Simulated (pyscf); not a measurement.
A first-order saddle from PySCF, ωB97X-D3(BJ)/def2-SVP:

```
C
C 1 1.2952
C 1 1.3851 2 172.16
H 2 1.0908 1 122.78 3 179.71
H 3 1.0976 1 115.98 2 71.82
H 3 1.0976 5 116.98 1 142.61
H 2 1.0992 4 120.50 1 180.00
H 3 1.2270 5 106.77 6 119.45
Br 8 1.9516 3 145.81 5 116.90
```
Charge 0, spin multiplicity 1.

Surface: singlet, charge 0. Lowest wavenumbers (cm⁻¹): 1375i, 182, 214, 272, 345.

Name the species on either side of this saddle.

H₂C=C=CH₂ (SMILES C=C=C) + HBr (SMILES Br) <-> H₂C=C(CH₃)–Br (SMILES C=C(C)Br), an addition across a multiple bond or ene-type step read from left to right: Br–H broken and C–H, Br–C formed. At CCSD(T)/def2-TZVPP + ΔMP2(QZVPP) it lies +1.57 eV from the left side and +3.00 eV from the right (each side as separated species at their lowest minima found). On the product side the descent ends with the methyl group turned away from its preferred orientation (not a second conformer, as the molecule has only one), 0.11 eV over the lowest minimum found and 2.89 eV under the saddle at ωB97X-D3(BJ). At ωB97X-D3(BJ) the barrier from the zero used here is 1.42 eV. The same reactants have a lower exit, to HC≡C–CH₃ + HBr (barrier +1.23 eV at ωB97M-D3(BJ), against +1.45 eV here). One saddle was located; it need not be the lowest between these sides. The CCSD(T) − MP2 part came from the unnamed code, without density fitting, on the same reference. The frozen core leaves the outer d or s,p core shells of the metals and heavy elements correlated in the MP2 and CC values, and def2-TZVPP describes them poorly, which can shift differences by a few kcal/mol. Elements up to Kr have no core potential and no relativistic terms here.
